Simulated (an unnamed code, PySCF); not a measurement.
Gas-phase reaction (SMILES): CCCO -> [CH2]C + [CH2]O; the C-C bond at the site shown breaks (other sites are not compared here).

Each molecule is optimised on its own at B3LYP-D3(BJ)/def2-TZVP (unnamed code), one conformer each, not searched for the lowest. Cores are frozen in the correlated levels unless marked. UHF or UKS for open shells. No spin-orbit coupling. No relativistic terms. CBS(X,Y): correlation extrapolated as X^-3; Hartree-Fock from the larger set. [CCSD(T)-MP2]/basis is that difference in the basis named. Thermal terms are rigid-rotor harmonic-oscillator values from B3LYP-D3(BJ) frequencies (PySCF) at 298.15 K and 1 atm. 1 Eh = 627.5095 kcal/mol. Electronic entropy comes from spin alone.

```tsv
species	E, RI-MP2/CBS(aug-cc-pVTZ,aug-cc-pVQZ)+[CCSD(T)-MP2]/aug-cc-pVTZ (unnamed code) (Eh)	E, PBE-D3(BJ)/def2-TZVPD (unnamed code + dftd3) (Eh)	H - E (Eh)	G - E (Eh)
CCCO	-194.14082	-194.18432	0.11471	0.08032
[CH2]C	-79.04414	-79.06733	0.06403	0.03493
[CH2]O	-114.95005	-114.97732	0.04142	0.01410
```

### Question
Work out ΔE and ΔH, ΔG, ΔS and the equilibrium constant at 298.15 K at the first level, then ΔH at the second.

### Answer

1. ΔE = [(-79.04414) + (-114.95005)] - [(-194.14082)] = 0.14663 Eh = 92.0 kcal/mol at RI-MP2/CBS(aug-cc-pVTZ,aug-cc-pVQZ)+[CCSD(T)-MP2]/aug-cc-pVTZ.
2. The terms H - E add up to -0.00926 Eh, so ΔH = (0.14663 + (-0.00926))×627.5095 = 86.2 kcal/mol.
3. The terms G - E add up to -0.03129 Eh, so ΔG = 72.4 kcal/mol, and ΔS = (-0.00926 - (-0.03129))×627509.5/298.15 = 46.4 cal/(mol K).
4. log10 K = -ΔG/(RT ln 10) = -53.1, with RT ln 10 = 1.3642 kcal/mol.
5. With ΔH and ΔS taken as constant, ΔG changes sign near ΔH/ΔS = 1860 K, a rough figure that leaves out heat capacities.
6. At PBE-D3(BJ)/def2-TZVPD the same steps give ΔE = 87.6 and ΔH = 81.8 kcal/mol, a shift of -4.4 from the first level.
7. Tabulated enthalpies of formation (CCCO -61.0 kcal/mol, CRC Handbook; [CH2]C 28.9 kcal/mol, G2/97 table; [CH2]O -3.8 kcal/mol, ATcT 1.112) give ΔH = 86.1, so the errors are +0.1 and -4.3 kcal/mol; the tables hold anharmonic motion, scalar relativity, spin-orbit effects, and any other conformers, which both levels lack, and core correlation, which the frozen-core level lacks. G2/97 and CRC values are older and not checked against later work.
